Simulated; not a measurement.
## Molecular dynamics of BFH3N

input.yaml

```yaml
crystal:
  periodic: [false, false, false]
  atoms:
    - { symbol: B, position_ang: [-0.08568, -0.014474, 0.017914] }
    - { symbol: H, position_ang: [-0.00349, -0.434357, 1.098982] }
    - { symbol: F, position_ang: [0.990211, 0.454052, -0.637622] }
    - { symbol: "N", position_ang: [-1.211286, -0.006246, -0.741841] }
    - { symbol: H, position_ang: [-2.127925, -0.304227, -0.418538] }
    - { symbol: H, position_ang: [-1.167775, 0.500694, -1.651949] }
basis:
  gaussian: { orbitals: "6-31G*" }
hamiltonian:
  xc: pbe0
  dispersion: d4
md:
  timestep: 0.5
  n_steps: 250
  ensemble: nvt_nose_hoover
  temperature: 300.0
  initial_velocities: maxwell_boltzmann
  seed: 58664
  nose_hoover: { tau: 50.0, chain_length: 3 }
```

Command:

```bash
$ dft run input.yaml --threads 1 --pin off --max-ram 2048MiB --backend cpu --events-out ev --progress --plain --runs-dir out
```

It goes on from the last frame of an earlier run, with new velocities.

Output, in part (step lines, the closing report, with atoms numbered from 0):

```
md step     0: t =     0.00 fs  T =   300.0 K  F+E_penalty+E_count = -4929.06684579 eV  E_kin = 0.155112 eV  conserved = -4928.91173379 eV  (21 SCF iters)
md step     1: t =     0.50 fs  T =   297.8 K  F+E_penalty+E_count = -4929.06555536 eV  E_kin = 0.153977 eV  conserved = -4928.91157845 eV  (23 SCF iters)
md step     2: t =     1.00 fs  T =   303.5 K  F+E_penalty+E_count = -4929.06847555 eV  E_kin = 0.156915 eV  conserved = -4928.91156062 eV  (23 SCF iters)
md step     3: t =     1.50 fs  T =   317.4 K  F+E_penalty+E_count = -4929.07581637 eV  E_kin = 0.164120 eV  conserved = -4928.91169628 eV  (23 SCF iters)
md step     4: t =     2.00 fs  T =   335.5 K  F+E_penalty+E_count = -4929.08539409 eV  E_kin = 0.173452 eV  conserved = -4928.91193950 eV  (23 SCF iters)
md step     5: t =     2.50 fs  T =   350.4 K  F+E_penalty+E_count = -4929.09335465 eV  E_kin = 0.181149 eV  conserved = -4928.91219662 eV  (23 SCF iters)
md step     6: t =     3.00 fs  T =   354.4 K  F+E_penalty+E_count = -4929.09564556 eV  E_kin = 0.183265 eV  conserved = -4928.91235884 eV  (23 SCF iters)
md step     7: t =     3.50 fs  T =   343.0 K  F+E_penalty+E_count = -4929.08971732 eV  E_kin = 0.177330 eV  conserved = -4928.91234666 eV  (23 SCF iters)
[... lines left out ...]
Total energy: -4929.04822353 eV, -181.1391811860 hartree
Atom 0 at    -0.075681     0.020251    -0.010723 Å, force    -0.292406     0.376843    -2.282564 eV/Å
Atom 1 at    -0.080980    -0.381747     1.079525 Å, force     0.217512    -0.254688     0.880798 eV/Å
Atom 2 at     1.064915     0.452419    -0.615030 Å, force    -0.845096    -0.150022     0.641248 eV/Å
Atom 3 at    -1.292719    -0.004648    -0.747858 Å, force     0.868776    -0.211268     1.080950 eV/Å
Atom 4 at    -2.087987    -0.497632    -0.419558 Å, force    -0.551673    -0.388734     0.935945 eV/Å
Atom 5 at    -1.513887     0.277671    -1.666550 Å, force     0.602888     0.627869    -1.256376 eV/Å
Dipole moment:    -0.479168    -0.108865    -0.118983 e Å
```

The steps, from the saved trajectory:

```
time (fs)  T (K)  potential energy less start (eV)  conserved less start (meV/atom)
      0.0    300                             0.000                             0.00
      4.0    316                            -0.009                            -0.07
      8.0    237                             0.032                            -0.04
     12.0    352                            -0.027                            -0.05
     16.0    436                            -0.070                            -0.04
     20.0    320                            -0.011                             0.04
     24.0    202                             0.050                             0.08
     28.0    312                            -0.008                            -0.01
     32.0    259                             0.019                            -0.03
     36.0    133                             0.084                            -0.04
     40.0    260                             0.018                            -0.08
     44.0    350                            -0.027                            -0.06
     48.0    365                            -0.033                            -0.03
     52.0    339                            -0.018                             0.04
     56.0    333                            -0.014                             0.08
     60.0    403                            -0.051                            -0.01
     64.0    147                             0.082                             0.05
     68.0    197                             0.055                            -0.04
     72.0    367                            -0.032                            -0.13
     76.0    247                             0.031                            -0.05
     80.0    280                             0.016                            -0.06
     84.0    390                            -0.038                            -0.02
     88.0    374                            -0.027                             0.07
     92.0    261                             0.034                             0.08
     96.0    287                             0.023                             0.06
    100.0    396                            -0.031                            -0.01
    104.0    320                             0.010                            -0.10
    108.0    231                             0.058                            -0.07
    112.0    271                             0.039                            -0.04
    116.0    257                             0.050                            -0.01
    120.0    235                             0.066                             0.09
    124.0    319                             0.028                             0.09
```

The run went to its last step. The conserved energy stayed within 0.14 meV per atom of its start (net change 0.094 meV per atom), so the integration is sound. A run of 0.12 ps of so small a system gives no equilibrium averages.

The same pairs are bonded in the first frame and the last. Pairs count as bonded within 1.25 times the sum of covalent radii (0.12 Å more for H–H).

Last frame:

```xyz
6
Properties=species:S:1:pos:R:3
B -0.076 0.020 -0.011
H -0.081 -0.382 1.079
F 1.065 0.452 -0.615
N -1.293 -0.005 -0.748
H -2.088 -0.498 -0.420
H -1.514 0.278 -1.667
```

Time of the run: 3.4 min on 1 thread of Intel(R) Xeon(R) Platinum 8488C (Sapphire Rapids), with other jobs on the host, peak memory 0.11 GiB.
